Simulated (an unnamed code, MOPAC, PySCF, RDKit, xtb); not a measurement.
Noncovalent pair: CH4O (SMILES CO) (first 6 atoms) with CH4O (SMILES CO); geometry from B3LYP-D3(BJ)/def2-TZVP, rigid monomers moved along the line of their centres of mass till O2···H12 is 1.71 Å.
(charge 0, multiplicity 1):
```xyz
12

C      0.30473    -0.59284    -0.15163
O     -0.63316     0.23901     0.53497
H      0.06471    -1.65302    -0.03585
H      1.27615    -0.40582     0.30099
H      0.35465    -0.34186    -1.21450
H     -1.51249     0.08860     0.17306
C      0.47302     0.48402     3.73274
O     -0.21731    -0.54471     3.04999
H      1.38284     0.79713     3.20521
H      0.76429     0.09327     4.70810
H     -0.15334     1.37020     3.89252
H     -0.46750    -0.21572     2.17168
```

Counterpoise-corrected where a basis set is named; no monomer relaxation. Rows marked so take none. RDKit's UFF carries no charges.

Correlated levels freeze the cores. Rows in 3-21G, STO-3G carry no dispersion term and start afresh at each structure. The state that AM1 reach isn't checked.

The values were computed with the unnamed code (Gaussian basis) for Hartree–Fock, density functionals and correlated methods; MOPAC for AM1 (differences of heats of formation); PySCF for 3-21G rows, STO-3G rows, the dispersion terms; RDKit for the force fields; xtb for the GFN methods.

```
level                          interaction energy (kcal/mol)
-----------------------------  -----------------------------
MMFF94                                                 -5.11
UFF                                                    87.22
AM1                                                     2.29
GFN1-xTB                                               -3.59
HF/STO-3G (no counterpoise)                            -5.53
r2SCAN-D3(BJ)/def2-TZVPPD                              -5.49
B3LYP/3-21G (no counterpoise)                         -13.30
PBE0/def2-TZVPPD                                         ___
SCS-MP2/aug-cc-pVDZ                                      ___
```

### Question
Some entries are withheld; supply them.

### Answer

- PBE0/def2-TZVPPD, interaction energy (kcal/mol): -4.39
- SCS-MP2/aug-cc-pVDZ, interaction energy (kcal/mol): -3.13

The unnamed code is a first-principles code.
